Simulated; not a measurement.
Input for the program: R-CCSD(T)/aug-cc-pV(D+d)Z on CH2O (SMILES C=O). Files ending in .json are basis or fitting sets from the Basis Set Exchange.

Input:
```yaml
crystal:
  periodic: [false, false, false]
  atoms:
    - {symbol: C, position_ang: [0.58567361, -0.39534872, 3.23157919]}
    - {symbol: O, position_ang: [0.43411272, 0.78530661, 3.06393987]}
    - {symbol: H, position_ang: [-0.25737959, -1.10806007, 3.17945225]}
    - {symbol: H, position_ang: [1.57543086, -0.83374802, 3.45428931]}
basis:
  gaussian:
    orbitals: aug-cc-pV_D+d_Z.json
magnetization: {spin_polarized: false}
correlation: {method: ccsd_t, electrons: outside_noble_gas}
scf: {lower_state_search: off}
```

### Question
Give the final energy of this run.

### Answer
-114.2444 hartree (reference determinant -113.8854, T1 diagnostic 0.016).
